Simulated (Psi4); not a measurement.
# C2H2F (SMILES C=[C]F), step by step, part 2 of 2

Psi4 1.11. The steps go on from the part before.

## 4. The singlet cation: a geometry optimisation at CAM-B3LYP/pcseg-1 (density fitting) (run 3)

File calc.dat:

```
memory 1600 mb

molecule {
  1 1
  C      0.92650626    -0.37702493     0.02463069
  C     -1.11693396     0.74804620     0.85957972
  F     -3.26585681     1.18613007    -0.29626370
  H      1.00020747    -1.11266696    -1.90274823
  H      2.56156723    -0.58489858     1.24676949
  units au
  symmetry c1
}

set globals {
  basis pcseg-1
  reference rks
}

opt('cam-b3lyp')
print_variables()
```

Launch:

```
$ psi4 -i calc.dat -o calc.out -n 1
```

calc.out:

```text
Psi4 1.11 release

gradient() will perform analytic gradient computation.

   => Loading Basis Set <=

    Name: PCSEG-1
    Role: ORBITAL
    Keyword: BASIS

         ---------------------------------------------------------
                                   SCF
                              RKS Reference
                        1 Threads,   1525 MiB Core
         ---------------------------------------------------------

  ==> Geometry <==

    Molecular point group: c1
    Full point group: C1

    Geometry (in Bohr), charge = 1, multiplicity = 1:

       Center              X                  Y                   Z               Mass
    ------------   -----------------  -----------------  -----------------  -----------------
         C            2.275897098895    -0.938538094359    -0.071358797735    12.000000000000
         C            0.232456878895     0.186533035641     0.763590232265    12.000000000000
         F           -1.916465971105     0.624616905641    -0.392253187735    18.998403162730
         H            2.349598308895    -1.674180124359    -1.998737717735     1.007825032230
         H            3.910958068895    -1.146411744359     1.150780002265     1.007825032230

  Running in c1 symmetry.

  Rotational constants: A =      3.79224  B =      0.34286  C =      0.31444 [cm^-1]
  Rotational constants: A = 113688.60297  B =  10278.80028  C =   9426.52998 [MHz]
  Nuclear repulsion =   60.704193866059846

  Charge       = 1
  Multiplicity = 1
  Electrons    = 22
  Nalpha       = 11
  Nbeta        = 11

  ==> Algorithm <==

  SCF Algorithm Type is DF.
  DIIS enabled.
  MOM disabled.
  Fractional occupation disabled.
  Guess Type is SAD.
  Energy threshold   = 1.00e-08
  Density threshold  = 1.00e-08
  Integral threshold = 1.00e-12

  ==> Primary Basis <==

  Basis Set: PCSEG-1
    Blend: PCSEG-1
    Number of shells: 24
    Number of basis functions: 52
    Number of Cartesian functions: 55
    Spherical Harmonics?: true
    Max angular momentum: 2

  ==> DFT Potential <==

   => LibXC <=

    Version 7.1.2

   => Composite Functional: CAM-B3LYP <=

    CAM-B3LYP Hyb-GGA Exchange-Correlation Functional

    Deriv               =              1
    GGA                 =           TRUE
    Meta                =          FALSE

    Exchange Hybrid     =           TRUE
    MP2 Hybrid          =          FALSE

   => Exchange Functionals <=

    0.3500         Becke 88 [omega = 0.3300]
    0.4600   Short-range recipe for B88 functional - erf [omega = 0.3300]

   => Exact (HF) Exchange <=

    0.4600            HF,LR [omega = 0.3300]
    0.1900               HF

   => Correlation Functionals <=

    0.1900   Vosko, Wilk & Nusair (VWN5)
    0.8100   Lee, Yang & Parr

   => LibXC Density Thresholds  <==

    XC_HYB_GGA_XC_CAM_B3LYP:  1.00E-14

   => Molecular Quadrature <=

    Radial Scheme          =       TREUTLER
    Pruning Scheme         =           NONE
    Nuclear Scheme         =       TREUTLER

    Blocking Scheme        =         OCTREE
    BS radius alpha        =              1
    Pruning alpha          =              1
    Radial Points          =             75
    Spherical Points       =            302
    Total Points           =         108837
    Total Blocks           =            865
    Max Points             =            256
    Max Functions          =             52
    Weights Tolerance      =       1.00E-15

   => Loading Basis Set <=

    Name: (PCSEG-1 AUX)
    Role: JKFIT
    Keyword: DF_BASIS_SCF

  ==> Integral Setup <==

  DFHelper Memory: AOs need 0.017 GiB; user supplied 0.973 GiB.
  SCF_SUBTYPE=INCORE selected. In-core MEM_DF algorithm will be used.
  Using in-core AOs.

  ==> MemDFJK: Density-Fitted J/K Matrices <==

    J tasked:                   Yes
    K tasked:                   Yes
    wK tasked:                  Yes
    Omega:                3.300E-01
    Memory [MiB]:               996
    Algorithm:                 Core
    Schwarz Cutoff:           1E-12
    Mask sparsity (%):       0.2959
    Fitting Condition:        1E-10

   => Auxiliary Basis Set <=

  Basis Set: (PCSEG-1 AUX)
    Blend: DEF2-UNIVERSAL-JKFIT
    Number of shells: 87
    Number of basis functions: 263
    Number of Cartesian functions: 311
    Spherical Harmonics?: true
    Max angular momentum: 4

  Cached 100.0% of DFT collocation blocks in 0.145 [GiB].

  Minimum eigenvalue in the overlap matrix is 5.0819197325E-03.
  Reciprocal condition number of the overlap matrix is 1.1246954655E-03.
    Using symmetric orthogonalization.

  ==> Pre-Iterations <==

  SCF Guess: Superposition of Atomic Densities via on-the-fly atomic UHF (no occupation information).

   -------------------------
    Irrep   Nso     Nmo
   -------------------------
     A         52      52
   -------------------------
    Total      52      52
   -------------------------

  ==> Iterations <==

                           Total Energy        Delta E     RMS |[F,P]|

[... 6 lines left out ...]
   @DF-RKS iter   6:  -176.64182787833116   -7.86595e-05   4.36681e-05 DIIS
[... 44 lines left out ...]
    DFT Exchange-Correlation Energy =     -15.8144979539264998
[... 290 lines left out ...]
                           Total Energy        Delta E     RMS |[F,P]|
[... 13 lines left out ...]
  Energy and wave function converged.
[... 82 lines left out ...]
    Weights Tolerance      =       1.00E-15
[... 172 lines left out ...]
   @DF-RKS iter   6:  -176.70262726313283   -7.87832e-08   4.62181e-06 DIIS
[... 26 lines left out ...]
    VV10 Nonlocal Energy =                  0.0000000000000000
[... 211 lines left out ...]
   @DF-RKS iter   5:  -176.70430174630516   -1.22926e-06   1.79024e-05 DIIS
[... 26 lines left out ...]
    Empirical Dispersion Energy =           0.0000000000000000
[... 210 lines left out ...]
   @DF-RKS iter   0:  -176.70662988354258   -1.76707e+02   1.15084e-03
[... 26 lines left out ...]
    Nuclear Repulsion Energy =             62.3980342819856233
[... 120 lines left out ...]
	   Step    Total Energy     Delta E     Max Force     RMS Force      Max Disp      RMS Disp
[... 102 lines left out ...]
   @DF-RKS iter   9:  -176.70481044554899   -5.51381e-12   5.66081e-09 DIIS
[... 40 lines left out ...]
 Dipole Z            :          0.3848087           -0.5286017           -0.1437930
[... 196 lines left out ...]
   @DF-RKS iter   5:  -176.70483641887509   -3.04245e-08   1.81058e-06 DIIS
[... 26 lines left out ...]
    VV10 Nonlocal Energy =                  0.0000000000000000
[... 210 lines left out ...]
   @DF-RKS iter   1:  -176.70483767086904   -2.78405e-04   2.36695e-05 DIIS
[... 26 lines left out ...]
    Two-Electron Energy =                 134.6323010421463664
[... 190 lines left out ...]
    Weights Tolerance      =       1.00E-15
[... 50 lines left out ...]
   @DF-RKS iter  11:  -176.66609852633061   -2.04352e-10   4.93711e-08 DIIS
[... 40 lines left out ...]
 Dipole X            :         -2.5388670            3.7957456            1.2568786
[... 208 lines left out ...]
   @DF-RKS iter   3:  -176.66770954246974   -2.11486e-04   6.09981e-05 DIIS
[... 26 lines left out ...]
    One-Electron Energy =                -356.6911601515894858
[... 121 lines left out ...]
	  Convergence Criteria     1.00e-06 *    3.00e-04 *             o    1.20e-03 *             o
[... 101 lines left out ...]
   @DF-RKS iter  10:  -176.67118757585186   -1.64846e-11   1.02016e-08 DIIS
[... 40 lines left out ...]
 Dipole Y            :          1.1493618           -1.8534521           -0.7040903
[... 196 lines left out ...]
   @DF-RKS iter   4:  -176.67652031876514   -1.71924e-06   8.38025e-06 DIIS
[... 26 lines left out ...]
    Two-Electron Energy =                 134.3733098211448009
[... 207 lines left out ...]
                           Total Energy        Delta E     RMS |[F,P]|
[... 27 lines left out ...]
    DFT Exchange-Correlation Energy =     -15.8529865477858340
[... 209 lines left out ...]
                           Total Energy        Delta E     RMS |[F,P]|
[... 27 lines left out ...]
    DFT Exchange-Correlation Energy =     -15.8529943054892914
[... 209 lines left out ...]
                           Total Energy        Delta E     RMS |[F,P]|
[... 27 lines left out ...]
    DFT Exchange-Correlation Energy =     -15.8530020672826275
[... 209 lines left out ...]
                           Total Energy        Delta E     RMS |[F,P]|
[... 27 lines left out ...]
    DFT Exchange-Correlation Energy =     -15.8530089470897071
[... 209 lines left out ...]
                           Total Energy        Delta E     RMS |[F,P]|
[... 27 lines left out ...]
    DFT Exchange-Correlation Energy =     -15.8530163366302848
[... 194 lines left out ...]
   @DF-RKS iter   0:  -176.67923617977308   -1.76679e+02   1.18815e-06
[... 26 lines left out ...]
    Empirical Dispersion Energy =           0.0000000000000000
[... 194 lines left out ...]
   @DF-RKS iter   1:  -176.67922148288147    1.80035e-05   2.79973e-07 DIIS
[... 26 lines left out ...]
    VV10 Nonlocal Energy =                  0.0000000000000000
[... 210 lines left out ...]
   @DF-RKS iter   1:  -176.67922479586781    1.80099e-05   2.79834e-07 DIIS
[... 26 lines left out ...]
    VV10 Nonlocal Energy =                  0.0000000000000000
[... 194 lines left out ...]
   @DF-RKS iter   2:  -176.67922811737247    4.09841e-11   3.88701e-07 DIIS
[... 44 lines left out ...]
    Total Energy =                       -176.6792281175448807
[... 1 line left out ...]
Computation Completed

Properties will be evaluated at   0.000000,   0.000000,   0.000000 [a0]

Properties computed using the SCF density matrix

 Multipole Moments:

 ------------------------------------------------------------------------------------
     Multipole            Electronic (a.u.)      Nuclear  (a.u.)        Total (a.u.)
 ------------------------------------------------------------------------------------

 L = 1.  Multiply by 2.5417464519 to convert [e a0] to [Debye]
 Dipole X            :         -2.7189266            3.8342002            1.1152737
 Dipole Y            :          1.2473986           -1.8270921           -0.5796935
 Dipole Z            :          0.5359333           -0.8310817           -0.2951483
 Magnitude           :                                                    1.2911206

 ------------------------------------------------------------------------------------

	total time  =          3 seconds =       0.05 minutes

         ------------------------------------------------------------
                                   SCF GRAD
         ------------------------------------------------------------

  ==> Geometry <==

    Molecular point group: c1
    Full point group: C1

    Geometry (in Bohr), charge = 1, multiplicity = 1:

       Center              X                  Y                   Z               Mass
    ------------   -----------------  -----------------  -----------------  -----------------
         C            2.072458107028    -1.165128531578    -0.759415430168    12.000000000000
         C           -0.195524261012    -0.507998062497    -0.174644470967    12.000000000000
         F           -1.514677390246     1.188720928347     0.644450472840    18.998403162730
         H            3.390735593732    -1.917590971886    -2.237942405904     1.007825032230
         H            2.813958047709    -0.569229890534     1.211165877520     1.007825032230

  Nuclear repulsion =   62.563796729354429

   => Molecular Quadrature <=

    Radial Scheme          =       TREUTLER
    Pruning Scheme         =           NONE
    Nuclear Scheme         =       TREUTLER

    Blocking Scheme        =         OCTREE
    BS radius alpha        =              1
    Pruning alpha          =              1
    Radial Points          =             75
    Spherical Points       =            302
    Total Points           =         108894
    Total Blocks           =            869
    Max Points             =            256
    Max Functions          =             52
    Weights Tolerance      =       1.00E-15

  -Total Gradient:
     Atom            X                  Y                   Z
    ------   -----------------  -----------------  -----------------
       1        0.010274764448    -0.007516703768    -0.012100862238
       2       -0.056655611308    -0.007276343169     0.010651801246
       3        0.030301302143     0.002139337379    -0.001780106587
       4        0.018334049530     0.000781087810    -0.012159890056
       5       -0.002293276036     0.011954705529     0.015442374326

	total time  =          1 seconds =       0.02 minutes

    			-----------------------------------------

    			 OPTKING 3.0: for geometry optimizations

    			        with contributions from

    			-----------------------------------------

	                            ===> Fragment 1 <==

	 Z (Atomic Numbers)          Masses                          Geom
	       6.000000            12.000000          2.07245811 -1.16512853 -0.75941543
	       6.000000            12.000000         -0.19552426 -0.50799806 -0.17464447
	       9.000000            18.998403         -1.51467739  1.18872093  0.64445047
	       1.000000             1.007825          3.39073559 -1.91759097 -2.23794241
	       1.000000             1.007825          2.81395805 -0.56922989  1.21116588

	 - Coordinate -           - BOHR/RAD -       - ANG/DEG -
	 R(1,2)           =         2.432596           1.287274
	 R(1,4)           =         2.118985           1.121319
	 R(1,5)           =         2.188175           1.157932
[... 5 lines of this table left out ...]
	 l(1,2,3)         =         3.141593         180.000000

	        --- Internal Coordinate Step in ANG or DEG, aJ/ANG or AJ/DEG ---
	-------------------------------------------------------------------------------
	           Coordinate      Previous         Force          Change          New
	           ----------      --------        ------          ------        ------
	               R(1,2)       1.28727       -0.20821       -0.00001       1.28726
	               R(1,4)       1.12132       -0.16168       -0.00001       1.12131
	               R(1,5)       1.15793       -0.13506       -0.00001       1.15793
[... 5 lines of this table left out ...]
	             l(1,2,3)     180.00000        0.00032        0.00091     180.00091
	-------------------------------------------------------------------------------

	                                 ==> Convergence Check <==

	Measures of convergence in internal coordinates in au.

	Criteria marked as inactive (o), active & met (*), and active & unmet ( ).

	----------------------------------------------------------------------------------------------
	   Step    Total Energy     Delta E     Max Force     RMS Force      Max Disp      RMS Disp
	----------------------------------------------------------------------------------------------
	  Convergence Criteria     1.00e-06 *    3.00e-04 *             o    1.20e-03 *             o
	----------------------------------------------------------------------------------------------
	    47    -176.67922812   -3.32e-06      3.56e-01      1.96e-01 o    2.70e-05 *    1.68e-05 o  ~
	----------------------------------------------------------------------------------------------

Next Geometry in Ang
	Fragment 1 (Ang)

	    C   1.0966978864  -0.6165595726  -0.4018574296
	    C  -0.1034515165  -0.2688190132  -0.0924121693
	    F  -0.8015453202   0.6290415531   0.3410155294
	    H   1.7942829002  -1.0147409957  -1.1842655328
	    H   1.4890963851  -0.3012273381   0.6409181536

    Structure for next step:
    Molecular point group: c1
    Full point group: C1

    Geometry (in Bohr), charge = 1, multiplicity = 1:

    C            2.072460867254    -1.165127731970    -0.759396966958
    C           -0.195492813745    -0.507993312029    -0.174630174042
    F           -1.514698912608     1.188717257114     0.644429471545
    H            3.390705492565    -1.917581569890    -2.237934000179
    H            2.813986561901    -0.569236170301     1.211163295673

PsiException: Could not converge geometry optimization in 50 iterations.

psi4.driver.p4util.exceptions.OptimizationConvergenceError: Could not converge geometry optimization in 50 iterations.

Printing out the relevant lines from the Psithon --> Python processed input file:
      symmetry c1
    """)
    core.IO.set_default_namespace("")
    core.set_global_option("BASIS", "pcseg-1")
    core.set_global_option("REFERENCE", "rks")
--> opt('cam-b3lyp')
    print_variables()

!-------------------------------------------------------------!
!                                                             !
!  Could not converge geometry optimization in 50 iterations. !
!                                                             !
!-------------------------------------------------------------!

    Psi4 run time: 0:03:15.77

[set-up sections that repeat, and orbital energies of the middle runs, are left out above]
```

It took 3.3 min on 1 thread of Intel Xeon Platinum 8259CL at 2.50GHz (Skylake/Cascade Lake), shared host; peak memory 0.39 GiB.

No converged result was reached.

## 5. Outcome

This closing draws on all 2 parts.

| quantity | value |
| --- | --- |
| run 1, UCAM-B3LYP/pcseg-1: total energy at the end | -177.03744 Eh |
| run 1, UCAM-B3LYP/pcseg-1: dipole moment | 1.04 D |
| run 1, UCAM-B3LYP/pcseg-1: HOMO energy (highest over α and β) | -9.26 eV |
| run 1, UCAM-B3LYP/pcseg-1: LUMO energy (lowest over α and β) | -1.42 eV |
| run 1, UCAM-B3LYP/pcseg-1: ⟨S²⟩ | 0.761 |
| singlet cation, run 2: total energy | -176.64184 Eh |
| singlet cation, run 2: HOMO energy | -17.90 eV |
| singlet cation, run 2: LUMO energy | -12.05 eV |
| singlet cation, run 2: HOMO–LUMO gap | 5.85 eV |
| singlet cation, run 3 | no result (not converged) |

In words: The optimisation (run 1, UCAM-B3LYP/pcseg-1) took 4 steps and changed the energy by -0.004 eV. 1 of the 3 runs did not end normally.
